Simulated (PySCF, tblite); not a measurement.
Isomers of C3H10P2, one GFN2-xTB conformer each. Single-point energies are computed at PBE0/pcSseg-1 (PySCF, gas phase, no added dispersion term), electronic only.

Question: Rank them by PBE0/pcSseg-1 energy, lowest first (kcal/mol).
A. `[CH3:1][CH2:2][P:3]([CH3:4])[PH2:5]` with C1–C2–P3–C4 -77°, C2–P3–P5–H -85° and -177°
B. `[CH3:1][P:2]([CH3:3])[CH2:4][PH2:5]` with C1–P2–C4–P5 178°, P2–C4–P5–H 49° and -43°

Answer: A (0.0), B (4.3).

GFN2-xTB itself gives, in the same order: 0.0, 13.7. Both levels put the same isomer lowest.

Q: Which frontier levels, dipoles and rotational constants go with these structures?

A: 
| SMILES | HOMO (eV, PBE0/pcSseg-1) | LUMO (eV) | dipole (D) | A, B, C (MHz) |
| --- | --- | --- | --- | --- |
| CCP(C)P | -6.29 | 0.25 | 0.76 | 4725, 1879, 1539 |
| CP(C)CP | -6.72 | 0.63 | 1.72 | 5498, 1639, 1424 |

Q: What happens when harmonic zero-point energies from GFN2-xTB frequencies are added?

A: 
```
 SMILES  ZPE (kcal/mol)  electronic (kcal/mol)  with ZPE (kcal/mol)
CCP(C)P            75.3                    0.0                  0.0
CP(C)CP            74.2                    4.3                  3.1
```

The zero-point energies span 1.1 kcal/mol. The order is unchanged.

Run times: of two of the runs behind this (PBE0/pcSseg-1 NMR shielding; inputs of 15 atoms), the shorter needed 46 s of wall time and the longer 59 s, on one thread (processor not recorded).
